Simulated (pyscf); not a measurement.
Thermochemistry of product channels of `[BH2][O][SnH3]` + `[NH3]` on the singlet surface, in kcal/mol, from CCSD(T)/def2-TZVPP + ΔMP2(QZVPP) energies (ideal gas, 1 atm, RRHO with modes under 100 cm⁻¹ raised to 100, one conformer, R ln 2 for chiral ones without a mode under 150 cm⁻¹). Structures and frequencies: ωB97X-D3(BJ)/def2-SVP in PySCF. MP2 and CC: frozen core, UHF for open shells. ΔMP2 is the change of the MP2 total energy from the triple- to the quadruple-zeta basis.

```
products                       ΔE  ΔH(298 K)  ΔG(900 K)  ΔG(1200 K)
---------------------------  ----  ---------  ---------  ----------
`[NH2][SnH3]` + `[BH2][OH]`  +8.1       +8.2       +5.6        +4.7
`[OH][SnH3]` + `[BH2][NH2]`  +1.9       +2.1       +0.8        +0.3
```

These are energies of the channels, which say nothing of barriers. The CCSD(T) − MP2 part came from the unnamed code, without density fitting, on the same reference. The frozen core leaves the outer d or s,p core shells of the metals and heavy elements correlated in the MP2 and CC values, and def2-TZVPP describes them poorly, which can shift differences by a few kcal/mol. Elements past Kr carry the def2 core potentials, without spin-orbit coupling.
